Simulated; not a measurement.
# H7NSi2: molecular dynamics, part 2 of 2

Purpose: to follow the molecule's vibrations and see whether its bonds hold. The start is relaxed first. Runs: 250 steps of 0.5 fs under a Langevin thermostat, set from 500 K to 125 K by a schedule; 40 steps of 3 fs at constant energy, with velocities drawn for 2000 K. SMILES of the start: N[SiH2][SiH3].

RKS BLYP/6-31G*. The steps go on from the part before.

## (7) Positions and forces

Extended XYZ, with forces in eV/Å:

```xyz
10
time_fs=15.5 T=459 dE=0.1847
Si   -0.036    0.036    0.052    0.467    0.444   -0.426
N    -0.082   -0.182    1.782   -0.481    0.890    1.758
H    -0.928   -0.519    2.276    0.127   -0.271   -0.689
H     0.120    0.691    2.330    0.339   -0.646   -0.628
Si    2.211   -0.011   -0.741   -0.473    0.121    0.054
H     2.914   -1.337   -0.649   -0.069    0.093   -0.066
H     2.048    0.433   -2.170    0.271   -0.101   -0.001
H     3.025    1.013   -0.008    0.081   -0.005   -0.044
H    -0.638    1.294   -0.513    0.039    0.267    0.148
H    -0.853   -0.958   -0.639   -0.300   -0.792   -0.107
10
time_fs=31.0 T=436 dE=0.2433
Si   -0.046    0.012   -0.013    0.668    0.787    1.561
N    -0.162   -0.043    1.780   -0.987   -1.591   -0.687
H    -0.922   -0.710    2.070    0.796    0.704   -0.149
H    -0.141    0.718    2.438    0.154    0.691    0.094
Si    2.246    0.012   -0.704    0.436   -0.609   -0.616
H     2.944   -1.379   -0.671   -0.542    0.656    0.030
H     2.269    0.450   -2.169    0.044   -0.102    0.356
H     3.205    0.910    0.029   -0.251    0.080    0.062
H    -0.721    1.234   -0.608   -0.021   -0.322   -0.167
H    -0.672   -1.279   -0.330   -0.296   -0.295   -0.484
10
time_fs=47.0 T=441 dE=0.2800
Si   -0.023   -0.049   -0.022    0.338    0.530   -0.117
N    -0.255    0.053    1.732    1.664    0.494   -2.189
H    -0.931   -0.583    2.050   -1.425   -0.748    1.153
H    -0.166    0.955    2.167   -0.304    0.334    0.666
Si    2.261   -0.013   -0.678   -0.249   -0.509   -0.031
H     2.607   -1.469   -0.431    0.217    0.239   -0.271
H     2.564    0.420   -2.097   -0.173   -0.219    0.168
H     3.151    0.776    0.183    0.299    0.365    0.374
H    -0.822    0.817   -0.963   -0.125    0.261    0.263
H    -0.454   -1.391   -0.403   -0.241   -0.748   -0.017
10
time_fs=62.5 T=483 dE=0.2686
Si   -0.049   -0.151   -0.084   -0.093    0.249   -0.062
N    -0.295    0.181    1.613   -0.936    1.992    2.306
H    -1.170   -0.161    2.097    0.929   -0.060   -0.861
H    -0.227    1.198    1.996    0.254   -1.855   -1.058
Si    2.267   -0.075   -0.644   -0.561   -0.711    0.098
H     2.715   -1.501   -0.529    0.049   -0.029   -0.013
H     2.547    0.314   -2.050    0.097    0.296   -0.127
H     3.031    0.651    0.381    0.339    0.484    0.136
H    -0.965    0.627   -0.984    0.086    0.093   -0.271
H    -0.432   -1.567   -0.215   -0.166   -0.461   -0.149
10
time_fs=78.0 T=460 dE=0.2235
Si   -0.097   -0.242   -0.152   -0.071    0.385    0.149
N    -0.306    0.341    1.548   -1.016   -1.680   -0.792
H    -1.287    0.369    1.847   -0.328   -0.723   -0.006
H    -0.090    1.287    1.689    1.298    2.149    0.095
Si    2.239   -0.144   -0.634   -0.253    0.519   -0.361
H     2.951   -1.441   -0.634    0.102   -0.303    0.164
H     2.433    0.434   -2.006   -0.071   -0.081   -0.091
H     2.938    0.845    0.241    0.031   -0.069    0.237
H    -0.877    0.461   -1.283    0.291   -0.026    0.437
H    -0.619   -1.635   -0.229    0.019   -0.171    0.168
10
time_fs=94.0 T=484 dE=0.3399
Si   -0.160   -0.333   -0.174    0.533    0.634    0.004
N    -0.351    0.519    1.375    2.251    0.124   -1.140
H    -1.266    0.653    1.774   -0.312    0.660    0.316
H     0.376    1.309    1.403   -1.834   -0.968    0.540
Si    2.238   -0.194   -0.631   -0.981    0.693    0.647
H     3.082   -1.351   -0.369    0.361   -0.763   -0.112
H     2.340    0.324   -2.022    0.257   -0.038   -0.177
H     2.803    0.840    0.332   -0.171   -0.014   -0.286
H    -0.698    0.411   -1.403   -0.119   -0.341    0.273
H    -0.793   -1.688   -0.091    0.015    0.011   -0.064
10
time_fs=109.5 T=305 dE=0.4402
Si   -0.196   -0.377   -0.197    0.064   -0.136   -1.250
N    -0.363    0.642    1.184   -2.702   -0.471   -0.354
H    -1.395    0.887    1.353    2.169    0.204    0.423
H     0.393    1.144    1.607    0.016    0.674    0.444
Si    2.213   -0.237   -0.583   -0.851    0.465   -0.213
H     3.061   -1.410   -0.353    0.234   -0.505    0.377
H     2.589    0.190   -1.955   -0.113    0.103   -0.308
H     2.600    0.925    0.291    0.140   -0.149    0.123
H    -1.059    0.121   -1.436    0.752   -0.221    0.769
H    -0.809   -1.739    0.045    0.292    0.035   -0.010
10
time_fs=125.0 T=242 dE=0.3435
Si   -0.201   -0.401   -0.261    0.248    0.483    0.235
N    -0.436    0.712    1.078    0.783   -0.794   -0.750
H    -1.189    1.229    1.434   -2.172    0.546    0.073
H     0.326    1.004    1.650    1.297   -0.076    0.288
Si    2.176   -0.254   -0.539   -0.601    0.531    0.118
H     2.816   -1.488   -0.114    0.374   -0.838    0.095
H     2.654    0.109   -1.889    0.124    0.077   -0.353
H     2.691    0.760    0.435   -0.008    0.187   -0.013
H    -1.045    0.009   -1.473    0.264   -0.233    0.434
H    -0.423   -1.861    0.062   -0.309    0.118   -0.127
```

Reading of run 1. Under a schedule from 500 to 125 K over 125 fs, the atoms average 287 K over the last tenth of the run. Such a rate, of order 10^15 K/s, is far beyond any furnace or quench, and the atoms lag the set-point. No bond forms or breaks.

## (8) Run 2

40 steps of 3 fs at constant energy, with velocities drawn for 2000 K, from the relaxed start.

Contents of input.yaml:

```yaml
crystal:
  periodic: [false, false, false]
  atoms:
    - { symbol: Si, position_ang: [-0.031575, 0.069629, 0.100081] }
    - { symbol: "N", position_ang: [0.02553, -0.286462, 1.824337] }
    - { symbol: H, position_ang: [-0.868538, -0.444016, 2.297347] }
    - { symbol: H, position_ang: [0.612683, 0.312898, 2.409402] }
    - { symbol: Si, position_ang: [2.165104, -0.004447, -0.771853] }
    - { symbol: H, position_ang: [2.757287, -1.377688, -0.67236] }
    - { symbol: H, position_ang: [2.170846, 0.401985, -2.21669] }
    - { symbol: H, position_ang: [3.071098, 0.938404, -0.032869] }
    - { symbol: H, position_ang: [-0.651998, 1.388087, -0.302424] }
    - { symbol: H, position_ang: [-0.873238, -0.99839, -0.531271] }
basis:
  gaussian: { orbitals: "6-31G*" }
hamiltonian:
  xc: blyp
md:
  timestep: 3.0
  n_steps: 40
  ensemble: nve
  temperature: 2000.0
  initial_velocities: maxwell_boltzmann
  seed: 280017
```

Run with:

```bash
$ dft run input.yaml --threads 1 --pin off --max-ram 2048MiB --backend cpu --events-out ev --progress --plain --runs-dir out
```

Standard output, cut to the lines that bear on the results:

```text
Warning: RAYON_NUM_THREADS=1 ignored (pool sized by the plan → 1); use --threads N
[...]
Functional definition: BLYP
[...]
908 factors; their error is unknown
[...]
mean field -17357.20089792 eV, -637.8653678652 hartree, gradient 1.7e-5 eV, S^2 0.000000; 0 other end points of the search recorded, 0 dependent functions left out
[...]
reference -17357.20123160 eV, -637.8653801279 hartree; 21, 21 occupied and 46, 46 virtual orbitals, 908 factors
md step     0: t =     0.00 fs  T =  2000.0 K  F+E_penalty+E_count = -17357.20089792 eV  E_kin = 2.068160 eV  conserved = -17355.13273794 eV  (25 SCF iters)
[...]
md step    10: t =    30.00 fs  T = 212520.1 K  F+E_penalty+E_count = -17347.04466744 eV  E_kin = 219.762818 eV  conserved = -17127.28184975 eV  (40 SCF iters)
[...]
md step    20: t =    60.00 fs  T = 211565.2 K  F+E_penalty+E_count = -17341.82780917 eV  E_kin = 218.775301 eV  conserved = -17123.05250823 eV  (53 SCF iters)
[...]
WARN: mean field -17331.21705021 eV, -636.9104790745 hartree, gradient 1.7e-7 eV, S^2 0.000000; 12 other end points of the search recorded, 0 dependent functions left out; starts or descents were cut at the limit of passes or no minimum was shown, so a lower state may exist
[...]
Total energy: -17330.97719229 eV, -636.9016644583 hartree
Atom 0 at     0.978004    -0.580241     0.248253 Å, force    -1.778062     1.453963     1.838550 eV/Å
Atom 1 at    12.746824    -4.176586    -4.872120 Å, force    -0.001134     0.000545     0.000605 eV/Å
Atom 2 at  -202.963520    33.587729    42.285402 Å, force     0.000001     0.000000     0.000000 eV/Å
Atom 3 at     1.695179    47.110108    35.898668 Å, force     0.000001    -0.000011    -0.000010 eV/Å
Atom 4 at     2.620717     0.606610    -0.825691 Å, force    -0.064493    -0.622795    -0.482128 eV/Å
Atom 5 at    -1.424688    -6.601299    -7.503677 Å, force     0.000252     0.000972     0.001135 eV/Å
Atom 6 at     1.698532    -0.321800    -1.812784 Å, force     0.193910     0.449258     0.044852 eV/Å
Atom 7 at   -10.286002   -17.478415    21.042625 Å, force     0.000030     0.000054    -0.000056 eV/Å
Atom 8 at     0.134008     0.591783     1.158015 Å, force     0.965277    -1.085357    -0.956057 eV/Å
Atom 9 at    -0.231669    -1.528911     0.307372 Å, force     0.684220    -0.196630    -0.446891 eV/Å
Dipole moment:     6.590212    -1.565808    -2.760660 e Å
```


## (9) What the atoms did

The trajectory, every 2 steps (energies from step 0):

| time (fs) | T (K) | potential energy change (meV/atom) | total energy change (meV/atom) |
| --- | --- | --- | --- |
| 0.0 | 2000 | 0.0 | 0.00 |
| 6.0 | 1599 | 234.9 | 193.35 |
| 12.0 | 1643 | 158.7 | 121.79 |
| 18.0 | 214994 | 774.1 | 22799.40 |
| 24.0 | 213397 | 983.8 | 22843.94 |
| 30.0 | 212520 | 1015.6 | 22785.09 |
| 36.0 | 212684 | 1089.9 | 22876.38 |
| 42.0 | 211190 | 1279.5 | 22911.48 |
| 48.0 | 212218 | 1159.1 | 22897.29 |
| 54.0 | 213796 | 1330.6 | 23231.99 |
| 60.0 | 211565 | 1537.3 | 23208.02 |
| 66.0 | 212282 | 1412.9 | 23157.69 |
| 72.0 | 233984 | 1986.1 | 25975.06 |
| 78.0 | 232635 | 2253.0 | 26102.51 |
| 84.0 | 234214 | 2091.2 | 26103.91 |
| 90.0 | 419678 | 2610.1 | 45801.38 |
| 96.0 | 419789 | 2598.4 | 45801.14 |
| 102.0 | 419653 | 2613.6 | 45802.21 |
| 108.0 | 419572 | 2619.6 | 45799.94 |
| 114.0 | 419647 | 2611.1 | 45799.19 |
| 120.0 | 419574 | 2622.5 | 45802.93 |

time (fs), T (K) and a bar:
```
      0.0       2000 
      6.0       1599 
      9.0        720 
     15.0      48886 ###
     21.0     214709 ###############
     27.0     212590 ###############
     30.0     212520 ###############
     36.0     212684 ###############
     42.0     211190 ###############
     48.0     212218 ###############
     51.0     211603 ###############
     57.0     212167 ###############
     63.0     211729 ###############
     69.0     218039 ################
     72.0     233984 #################
     78.0     232635 #################
     84.0     234214 #################
     90.0     419678 ##############################
     93.0     419743 ##############################
     99.0     419795 ##############################
    105.0     419621 ##############################
    111.0     419528 ##############################
    114.0     419647 ##############################
    120.0     419574 ##############################
```

Bonds that form or break, judged by distance (formed within 1.15 times the sum of covalent radii and held on average over 12 fs, broken when stretched by half; pairs already stretched at the start don't count as bonds):

| time (fs) | bond | event |
| --- | --- | --- |
| 18.0 | N2–H3 | breaks |
| 33.0 | Si1–N2 | breaks |
| 57.0 | Si5–H6 | breaks |
| 63.0 | Si5–H8 | breaks |
| 81.0 | N2–H4 | breaks |

On run 2: The run blows up, reaching 419795 K, so it describes no real motion.

## (10) What came out

This closing draws on all 2 parts.

| quantity | value |
| --- | --- |
| relaxation of the start | 9 moves, 0.472 eV lower |
| run 1: length | 250 steps of 0.5 fs |
| run 1: temperature, first and last step | 450 and 242 K |
| run 1: temperature, second half | mean 398 K, from 225 to 520 K |
| run 1: potential energy, second half | +31 meV/atom from this run's first step |
| run 1: bonds formed or broken | 0 |
| run 2: length | 40 steps of 3 fs |
| run 2: temperature, first and last step | 2000 and 419574 K |
| run 2: temperature, second half | mean 328863 K, from 211565 to 419795 K |
| run 2: potential energy, second half | +2310 meV/atom from this run's first step |
| run 2: largest change of the total energy | 45804.73 meV/atom |
| run 2: bonds formed or broken | 5 |

What this shows: Mean temperatures of the second halves: 398 K, none that means anything (unstable run). Bonds changed in run 2 (an artefact of the unstable or too long step). Averages from a run of 120 fs with 10 atoms are rough. The nuclei move classically, without zero-point motion, which matters most for hydrogen.

Wall time of the runs with 10 atoms in the input: BLYP/6-31G* relaxation, 25 s; BLYP/6-31G* dynamics (2 runs), 9.8 to 30 min each. They ran on one thread of Arm Neoverse V1. The times give a sense of scale, and aren't a controlled comparison. The hosts were shared with other jobs. The program was a development build.
